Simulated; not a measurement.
We consider 1T (CdI2-type) HfSe2, described by r²SCAN+SOC (plane waves, PAW).

Run with plane-wave cutoff 560 eV, 12×12×6 k mesh (along the axes of the cell as run), Fermi–Dirac smearing 0.01 eV, PAW data made under PBE.

Properties against volume:

Shape and atoms are relaxed at each volume.

```tsv
V (Å³/atom)	P (GPa)	direct gap at Γ (eV)	smallest gap on the k mesh (eV)	c (Å)
25.454	0.85	1.540	0.652	6.257
25.984	0.36	1.553	0.691	6.356
26.514	0.00	1.565	0.724	6.461
27.045	-0.24	1.575	0.752	6.571
27.575	-0.39	1.582	0.774	6.687
```

The fundamental gap (0.72 eV at the equilibrium volume, with added k points) lies elsewhere than Γ–Γ.

Note: for a layered or molecular solid the relaxed cell lies over 5 % above the published volume, where the minimum can be shallow; the cell comes from a level without a dispersion term, which matters for the spacing of layers, chains or molecules; the bulk modulus comes from volumes at which shape and atoms were relaxed.
